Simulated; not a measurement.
Program: an electronic-structure code.

Input file:

```yaml
crystal:
  periodic: [false, false, false]
  atoms:
    - { symbol: Al, position_ang: [0.008721, -0.001325, -0.729423] }
    - { symbol: H, position_ang: [0.004331, -0.001188, 0.870003] }
    - { symbol: H, position_ang: [1.394781, -0.001453, -1.529081] }
    - { symbol: H, position_ang: [-1.372242, -0.001495, -1.537735] }
    - { symbol: C, position_ang: [-0.007261, 0.001144, 4.301787] }
    - { symbol: H, position_ang: [-0.594722, -0.91353, 4.338024] }
    - { symbol: H, position_ang: [1.071623, -0.049247, 4.172628] }
    - { symbol: H, position_ang: [-0.505131, 0.966994, 4.355295] }
magnetization:
  spin_polarized: true
  initial_magnetization: 1
basis:
  gaussian: { orbitals: def2-mTZVP }
hamiltonian:
  xc: pbe
neb:
  order_check: false
  images: 0
  f_tol: 0.03
  max_iterations: 8
  spring: 50.0
  final_atoms:
    - { symbol: Al, position_ang: [-0.01487555, 0.0057153, -1.03867311] }
    - { symbol: H, position_ang: [-0.02491583, 0.00794994, 2.70869228] }
    - { symbol: H, position_ang: [1.39437923, -0.0048066, -1.83476283] }
    - { symbol: H, position_ang: [-1.37621948, -0.0068898, -1.91413238] }
    - { symbol: C, position_ang: [-0.00056811, 0.0011472, 3.80598889] }
    - { symbol: H, position_ang: [-0.55204521, -0.87076113, 4.17857256] }
    - { symbol: H, position_ang: [1.04027305, -0.05064405, 4.1481885] }
    - { symbol: H, position_ang: [-0.46592809, 0.91818913, 4.1876241] }
  initial_path:
    images:
      - { positions_ang: [[0.008721, -0.001325, -0.729423], [0.004331, -0.001188, 0.870003], [1.394781, -0.001453, -1.529081], [-1.372242, -0.001495, -1.537735], [-0.007261, 0.001144, 4.301787], [-0.594722, -0.91353, 4.338024], [1.071623, -0.049247, 4.172628], [-0.505131, 0.966994, 4.355295]] }
      - { positions_ang: [[0.00534906, -0.00081245, -0.48628189], [0.00289512, -0.00079319, 1.18333525], [1.37951854, -0.0008671, -1.27973999], [-1.36582985, -0.00089433, -1.28480363], [-0.00446463, 0.00070533, 3.9411911], [-0.58444208, -0.90259192, 4.08896164], [1.06328802, -0.04937038, 3.97831012], [-0.49621419, 0.95452405, 4.1005254]] }
      - { positions_ang: [[0.00197713, -0.00029989, -0.24314079], [0.00145924, -0.00039837, 1.4966675], [1.36425609, -0.00028121, -1.03039898], [-1.35941769, -0.00029367, -1.03187227], [-0.00166825, 0.00026667, 3.58059521], [-0.57416216, -0.89165385, 3.83989929], [1.05495303, -0.04949377, 3.78399224], [-0.48729737, 0.94205409, 3.8457558]] }
      - { positions_ang: [[-0.00139481, 0.00021266, 3.2e-07], [2.336e-05, -3.56e-06, 1.80999975], [1.34899363, 0.00030469, -0.78105797], [-1.35300554, 0.000307, -0.7789409], [0.00112812, -0.000172, 3.21999931], [-0.56388225, -0.88071577, 3.59083693], [1.04661805, -0.04961715, 3.58967436], [-0.47838056, 0.92958414, 3.5909862]] }
      - { positions_ang: [[-0.00588839, 0.00204688, -0.34622416], [-0.0082897, 0.00264761, 2.10956393], [1.36412216, -0.00139907, -1.13229292], [-1.36074352, -0.00209194, -1.15733806], [0.00056271, 0.00026773, 3.41532917], [-0.55993657, -0.87739756, 3.78674881], [1.04450305, -0.04995945, 3.77584574], [-0.47422974, 0.9257858, 3.7898655]] }
      - { positions_ang: [[-0.01038197, 0.00388109, -0.69244864], [-0.01660277, 0.00529878, 2.4091281], [1.37925069, -0.00310284, -1.48352788], [-1.3684815, -0.00449087, -1.53573522], [-2.7e-06, 0.00070747, 3.61065903], [-0.55599089, -0.87407934, 3.98266068], [1.04238805, -0.05030175, 3.96201712], [-0.47007891, 0.92198747, 3.9887448]] }
      - { positions_ang: [[-0.01487555, 0.0057153, -1.03867311], [-0.02491583, 0.00794994, 2.70869228], [1.39437923, -0.0048066, -1.83476283], [-1.37621948, -0.0068898, -1.91413238], [-0.00056811, 0.0011472, 3.80598889], [-0.55204521, -0.87076113, 4.17857256], [1.04027305, -0.05064405, 4.1481885], [-0.46592809, 0.91818913, 4.1876241]] }
```

Run as:

```bash
$ dft run input.yaml --threads 1 --pin off --max-ram 2048MiB --backend cpu --events-out ev --progress --plain --runs-dir out
```

Question: What does the program answer?

Answer: The program refused the input.

```
Error: 2 input errors — fix all and re-run
  1. invalid value for `neb.images`: must be ≥ 1; got 0
  2. invalid value for `neb.initial_path`: its number of entries is 7 where neb.images is 0 — a listed band holds both endpoints and every movable image in path order, neb.images + 2 = 2 entries, and is never re-spaced: set neb.images to 5, or list 2 entries
```

The PBE/def2-mTZVP path search behind this (8 atoms in its input) lasted 0.02 s of wall time on one thread of Intel Xeon 6975P-C (Granite Rapids). The host was shared, and the program was a development build.
